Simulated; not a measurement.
`NC(N)O` + H₂S → `NC(N)S` + H₂O  (substitution at a C–O bond)

Gas-phase electronic energies from the program, PBE0-D4/def2-TZVP geometries. CCSD(T)/CBS is the MP2 limit (def2-TZVPP, def2-QZVPP) plus CCSD(T) − MP2 in def2-TZVPP, frozen cores. This one scheme is used for every species. Each species was taken in one conformer, which may not be the lowest.

| species | CCSD(T)/CBS(def2) energy (Eh) |
| --- | --- |
| `NC(N)O` | -226.23774 |
| H₂S | -398.97279 |
| `NC(N)S` | -548.83295 |
| H₂O | -76.37941 |

**Question.** Work out ΔE.

**Answer.** ΔE = (-548.83295) + (-76.37941) − (-226.23774) − (-398.97279) = -0.00183 Eh = -0.05 eV.

**Question.** What do rigid-rotor, harmonic-oscillator terms from PBE0-D4/def2-TZVP frequencies (298.15 K, 1 bar) make of the CCSD(T)/CBS value? (Estimate.)

**Answer.** Computed: ΔZPE = +0.03 eV, ΔH = -0.01 eV, ΔS = -2 J/(mol·K), ΔG = 0.00 eV.

Largest T1 diagnostic among the species: 0.010.

The D4 term adds −0.07 eV with B3LYP and −0.03 eV with PBE0; it sums over pairs of atoms, weighted by their polarisabilities, and B3LYP, whose exchange is more repulsive, gets the larger term. At CCSD(T), def2-SVP lies +0.26 eV from the extrapolated value and def2-TZVPP +0.07 eV. Leaving LDA and LC-ωPBE aside and taking each functional with its dispersion term where it has one, the values, not all of them listed here, spread over 0.17 eV, from revPBE-D4 to CAM-B3LYP-D4. LDA lies +0.04 eV from PBE without D4.

B3LYP here is the variant with VWN-RPA as its local correlation; programs differ in this.

Wall-clock times of runs on species here (3 to 10 atoms): revPBE-D4/def2-TZVPP single point (4 runs), 0.15 to 2.8 s each; B3LYP-D4/def2-TZVPP single point (4 runs), 0.25 to 5.5 s each; CCSD(T)/def2-QZVPP single point (2 runs), 1.4 to 8 s each; PBE0-D4/def2-TZVP vibrational analysis (4 runs), 0.8 s to 2.5 min each. They ran on 2 threads of AMD EPYC 9B14 or Arm Neoverse V1 (where recorded). Some hosts were shared with other jobs. The program was a development build.
